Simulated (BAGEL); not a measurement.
**C3H4FO (SMILES C[C](F)C=O): UHF/STO-3G (density fitting with qzvpp-jkfit)**

Aim: the vertical doublet–quartet gap of C3H4FO at UHF/STO-3G (density fitting with qzvpp-jkfit), from 2 runs. 

The results are computed with BAGEL 1.2.2.

### 1 The molecule

The species is C3H4FO (9 atoms), meant as a doublet with charge 0. As SMILES, `C[C](F)C=O`. The coordinates come from a GFN2-xTB relaxation. This is one conformer, not always the lowest.

Bond lengths: C1–C2 1.474 Å, C2–F3 1.335 Å, C2–C4 1.419 Å, C4–O5 1.223 Å, C1–H6 1.085 Å, C1–H7 1.093 Å, C1–H8 1.093 Å, C4–H9 1.106 Å. Some angles: C1–C2–F3 115.1°, C1–C2–C4 126.6°, F3–C2–C4 118.4°, C2–C4–O5 125.8°, C2–C1–H6 110.7°, C2–C1–H7 110.2°, C2–C1–H8 110.2°, C2–C4–H9 112.9°, O5–C4–H9 121.3°, H6–C1–H7 109.6°.

### 2 The energy at UHF/STO-3G (density fitting with qzvpp-jkfit)

input.json

```json
{ "bagel": [

{
  "title": "molecule",
  "basis": "sto-3g",
  "df_basis": "qzvpp-jkfit",
  "angstrom": true,
  "geometry": [
    { "atom": "C", "xyz": [   -0.193530,   -1.128390,   -0.199610 ] },
    { "atom": "C", "xyz": [    0.397200,    0.221530,   -0.207510 ] },
    { "atom": "F", "xyz": [    1.511910,    0.346840,   -0.931790 ] },
    { "atom": "C", "xyz": [   -0.099310,    1.365500,    0.468740 ] },
    { "atom": "O", "xyz": [    0.405000,    2.480150,    0.455640 ] },
    { "atom": "H", "xyz": [   -1.098000,   -1.147960,    0.399070 ] },
    { "atom": "H", "xyz": [    0.523670,   -1.851290,    0.197080 ] },
    { "atom": "H", "xyz": [   -0.421620,   -1.446350,   -1.219780 ] },
    { "atom": "H", "xyz": [   -1.025330,    1.159970,    1.038180 ] }
  ]
},
{
  "title": "uhf",
  "nopen": 1
},
{
  "title": "print",
  "file": "orbitals.molden",
  "orbitals": true
}

]}
```

Run with:

```bash
$ BAGEL_NUM_THREADS=1 BAGEL input.json > input.out
```

The log of the run:

```text
* using 1 threads per process

  ===============================================================
  ===============================================================

  *** Geometry ***

  { "atom" : "C", "xyz" : [     -0.365719,     -2.132348,     -0.377208 ] },
  { "atom" : "C", "xyz" : [      0.750599,      0.418631,     -0.392137 ] },
  { "atom" : "F", "xyz" : [      2.857096,      0.655433,     -1.760828 ] },
  { "atom" : "C", "xyz" : [     -0.187669,      2.580421,      0.885790 ] },
  { "atom" : "O", "xyz" : [      0.765339,      4.686804,      0.861035 ] },
  { "atom" : "H", "xyz" : [     -2.074919,     -2.169330,      0.754133 ] },
  { "atom" : "H", "xyz" : [      0.989593,     -3.498431,      0.372427 ] },
  { "atom" : "H", "xyz" : [     -0.796746,     -2.733205,     -2.305050 ] },
  { "atom" : "H", "xyz" : [     -1.937593,      2.192026,      1.961876 ] },

  Number of auxiliary basis functions:      451

  Since a DF basis is specified, we compute 2- and 3-index integrals:
    o Being stored without compression. Storage requirement is 0.003 GB

  Number of basis functions:       29
  Number of electrons      :       39

    * METHOD: MOLECULE                             0.13

  *** Open-shell HF ***

  === Nuclear Repulsion ===
   166.2608907098

      * DIIS with orbital gradients will be used.

  === UHF iteration (sto-3g) ===
      0       -286.11130714          0.05272131           0.03
      1       -286.24719223          0.04076106           0.03
      2       -286.31944592          0.02354745           0.03
      3       -286.35608678          0.00254190           0.03
      4       -286.36433505          0.00177161           0.03
      5       -286.37013541          0.00140364           0.03
      6       -286.37560523          0.00074815           0.03
      7       -286.37681111          0.00018568           0.03
      8       -286.37683411          0.00005524           0.03
      9       -286.37683677          0.00001166           0.03
     10       -286.37683700          0.00000473           0.03
     11       -286.37683706          0.00000155           0.03
     12       -286.37683708          0.00000061           0.03
     13       -286.37683709          0.00000033           0.03
     14       -286.37683709          0.00000022           0.03
     15       -286.37683709          0.00000018           0.03
     16       -286.37683709          0.00000014           0.03
     17       -286.37683709          0.00000006           0.03
     18       -286.37683709          0.00000002           0.03
     19       -286.37683709          0.00000001           0.03
     20       -286.37683709          0.00000001           0.03
    * SCF iteration converged.

    * S^2 (UHF) is 1.0237

    * Permanent dipole moment:
           (    0.472181,     0.751298,    -0.100549) a.u.

    * METHOD: UHF                                  0.70

    * METHOD: PRINT                                0.00

  ===============================================================
```

Run time: 0.99 s. Hardware: 1 thread of Arm Neoverse V2, shared host.

### 3 The quartet, same level

hf.json

```json
{ "bagel" : [

{
  "title" : "molecule",
  "basis" : "sto-3g",
  "df_basis" : "qzvpp-jkfit",
  "angstrom" : true,
  "geometry" : [
    { "atom" : "C", "xyz" : [      -0.193530,      -1.128390,      -0.199610 ] },
    { "atom" : "C", "xyz" : [       0.397200,       0.221530,      -0.207510 ] },
    { "atom" : "F", "xyz" : [       1.511910,       0.346840,      -0.931790 ] },
    { "atom" : "C", "xyz" : [      -0.099310,       1.365500,       0.468740 ] },
    { "atom" : "O", "xyz" : [       0.405000,       2.480150,       0.455640 ] },
    { "atom" : "H", "xyz" : [      -1.098000,      -1.147960,       0.399070 ] },
    { "atom" : "H", "xyz" : [       0.523670,      -1.851290,       0.197080 ] },
    { "atom" : "H", "xyz" : [      -0.421620,      -1.446350,      -1.219780 ] },
    { "atom" : "H", "xyz" : [      -1.025330,       1.159970,       1.038180 ] }
  ]
},

{
  "title" : "uhf",
  "charge" : 0,
  "nopen" : 3
},

{
  "title" : "print",
  "file" : "orbitals.molden",
  "orbitals" : true
}

]}
```

Run with:

```bash
$ BAGEL_NUM_THREADS=1 BAGEL hf.json > hf.out
```

The log of the run:

```text
* using 1 threads per process

  ===============================================================
  ===============================================================

  *** Geometry ***

  { "atom" : "C", "xyz" : [     -0.365719,     -2.132348,     -0.377208 ] },
  { "atom" : "C", "xyz" : [      0.750599,      0.418631,     -0.392137 ] },
  { "atom" : "F", "xyz" : [      2.857096,      0.655433,     -1.760828 ] },
  { "atom" : "C", "xyz" : [     -0.187669,      2.580421,      0.885790 ] },
  { "atom" : "O", "xyz" : [      0.765339,      4.686804,      0.861035 ] },
  { "atom" : "H", "xyz" : [     -2.074919,     -2.169330,      0.754133 ] },
  { "atom" : "H", "xyz" : [      0.989593,     -3.498431,      0.372427 ] },
  { "atom" : "H", "xyz" : [     -0.796746,     -2.733205,     -2.305050 ] },
  { "atom" : "H", "xyz" : [     -1.937593,      2.192026,      1.961876 ] },

  Number of auxiliary basis functions:      451

  Since a DF basis is specified, we compute 2- and 3-index integrals:
    o Being stored without compression. Storage requirement is 0.003 GB

  Number of basis functions:       29
  Number of electrons      :       39

    * METHOD: MOLECULE                             0.13

  *** Open-shell HF ***

  === Nuclear Repulsion ===
   166.2608907098

      * DIIS with orbital gradients will be used.

  === UHF iteration (sto-3g) ===
      0       -286.06048757          0.03799893           0.03
      1       -286.19312146          0.01792266           0.03
      2       -286.22534597          0.00753187           0.03
      3       -286.23155024          0.00337747           0.03
      4       -286.23459755          0.00092106           0.04
      5       -286.23485405          0.00042229           0.04
      6       -286.23494481          0.00016960           0.03
      7       -286.23495416          0.00004928           0.04
      8       -286.23495509          0.00002353           0.03
      9       -286.23495534          0.00001423           0.03
     10       -286.23495544          0.00000620           0.03
     11       -286.23495546          0.00000238           0.03
     12       -286.23495546          0.00000084           0.03
     13       -286.23495546          0.00000022           0.03
     14       -286.23495546          0.00000010           0.04
     15       -286.23495546          0.00000006           0.03
     16       -286.23495546          0.00000004           0.03
     17       -286.23495546          0.00000003           0.03
     18       -286.23495546          0.00000002           0.03
     19       -286.23495546          0.00000001           0.03
    * SCF iteration converged.

    * S^2 (UHF) is 3.7656

    * Permanent dipole moment:
           (    0.455852,     0.316025,    -0.218071) a.u.

    * METHOD: UHF                                  0.74

    * METHOD: PRINT                                0.00

  ===============================================================
```

It took 1.1 s on 1 thread of Arm Neoverse V2, shared host.

### 4 What came out

Level: UHF/STO-3G (density fitting with qzvpp-jkfit).

| quantity | value |
| --- | --- |
| doublet: total energy | -286.37684 Eh |
| doublet: dipole moment | 2.27 D |
| doublet: ⟨S²⟩ | 1.024 |
| quartet: total energy | -286.23496 Eh |
| quartet: dipole moment | 1.51 D |
| quartet: ⟨S²⟩ | 3.766 |
| vertical energy of the quartet above the doublet | 3.861 eV |

At this shape the quartet lies 3.86 eV (373 kJ/mol) above the doublet. In a minimal basis such a difference can be off by several eV, whatever the method. ⟨S²⟩ (doublet) is 1.02 where a pure doublet has 0.75: the reference is spin-contaminated.
